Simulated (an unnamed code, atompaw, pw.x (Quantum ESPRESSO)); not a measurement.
What a changed setting does to a pw.x run (bcc O)

Potential: PAW, atompaw 4.2.0.5, PBE; core [He], reference 2s1 2p5; waves: 2s (bound): rc 0.85 bohr; 2s channel at 1.9 Ry: rc 0.85 bohr; 2p (bound): rc 2.10 bohr; 2p channel at -0.25 Ry: rc 2.10 bohr; 3d channel at 0.35 Ry: rc 2.10 bohr; local part: vpsmatchnc scheme with l = 3 at 0 Ry, radius 1.45 bohr; core correction: smooth core density matched at 1.40 bohr; augmentation: sinc compensation charge, radius 1.90 bohr; PAW radius 2.10 bohr; waves and projectors: custom polynom gramschmidtortho.

The reference run (k-mesh 18³, cutoffs 85/850 Ry, Fermi–Dirac 0.01 Ry, mixing_beta 0.4, conv_thr 1e-9, no spin) gives 2.01 GPa at 7.756 Å³/atom, where all-electron LAPW gives 1.16 GPa. This run, with its own iteration cap, changes degauss to 1e-05, a wrong or extreme entry chosen on purpose.

```
&control
  calculation='scf', prefix='x', pseudo_dir='./', outdir='./tmp', tstress=.true., disk_io='none'
/
&system
  ibrav=0, nat=1, ntyp=1, ecutwfc=85, ecutrho=850, nbnd=10,
  occupations='smearing', smearing='fd', degauss=1e-05
/
&electrons
  conv_thr=1e-09, mixing_beta=0.4, electron_maxstep=70
/
ATOMIC_SPECIES
O 1.0 O.UPF
CELL_PARAMETERS angstrom
  -1.24697937 1.24697937 1.24697937
  1.24697937 -1.24697937 1.24697937
  1.24697937 1.24697937 -1.24697937
ATOMIC_POSITIONS crystal
O 0.0000 0.0000 0.0000
K_POINTS automatic
18 18 18 0 0 0
```

```bash
pw.x < O.scf.in > O.scf.out
```

**Question.** How does the run end?

**Answer.** It converges in 9 iterations; the free energy moves by +26.8 meV/atom and the pressure by -1.14 GPa. With next to no smearing the run approaches the zero-width result on this mesh, which converges more slowly with k-points.

```
Message from routine setup:
     using ibrav=0 with symmetry is DISCOURAGED, use correct ibrav instead
     lattice parameter (alat)  =       4.0815  a.u.
     unit-cell volume          =      52.3401 (a.u.)^3
     number of electrons       =         6.00
     number of Kohn-Sham states=           10
     kinetic-energy cutoff     =      85.0000  Ry
     charge density cutoff     =     850.0000  Ry
     scf convergence threshold =      1.0E-09
     Exchange-correlation= SLA PW PBX PBC
     number of k points=   195  Fermi-Dirac smearing, width (Ry)=  0.0000
     iteration #  1     ecut=    85.00 Ry     beta= 0.40
     total energy              =     -41.34031524 Ry
     estimated scf accuracy    <       0.00770758 Ry
     iteration #  2     ecut=    85.00 Ry     beta= 0.40
     total energy              =     -41.34025083 Ry
     estimated scf accuracy    <       0.00424895 Ry
     iteration #  3     ecut=    85.00 Ry     beta= 0.40
     total energy              =     -41.34181519 Ry
     estimated scf accuracy    <       0.00015395 Ry
     iteration #  4     ecut=    85.00 Ry     beta= 0.40
     total energy              =     -41.34227043 Ry
     estimated scf accuracy    <       0.00000861 Ry
     iteration #  5     ecut=    85.00 Ry     beta= 0.40
     total energy              =     -41.34231136 Ry
     estimated scf accuracy    <       0.00000461 Ry
     iteration #  6     ecut=    85.00 Ry     beta= 0.40
     total energy              =     -41.34234482 Ry
     estimated scf accuracy    <       0.00000036 Ry
     iteration #  7     ecut=    85.00 Ry     beta= 0.40
     total energy              =     -41.34234531 Ry
     estimated scf accuracy    <       0.00000008 Ry
     iteration #  8     ecut=    85.00 Ry     beta= 0.40
     total energy              =     -41.34234539 Ry
     estimated scf accuracy    <          3.9E-09 Ry
     iteration #  9     ecut=    85.00 Ry     beta= 0.40
     the Fermi energy is     6.0080 ev
!    total energy              =     -41.34234540 Ry
     estimated scf accuracy    <          9.8E-11 Ry
     smearing contrib. (-TS)   =      -0.00000006 Ry
     The total energy is F=E-TS. E is the sum of the following terms:
     one-electron contribution =      -2.07980656 Ry
     hartree contribution      =       3.85271531 Ry
     xc contribution           =      -6.35018153 Ry
     ewald contribution        =     -27.79868709 Ry
     one-center paw contrib.   =      -8.96638548 Ry
     convergence has been achieved in   9 iterations
          total   stress  (Ry/bohr**3)                   (kbar)     P=        8.71
     Message from routine punch:
     Nothing written, as per user request (disk_io='none')
```

The run took about 12 s on one core of a shared host (Intel(R) Xeon(R) 6975P-C, 192 threads, 1512 GiB, load 34).

Quantum ESPRESSO was version 7.5.
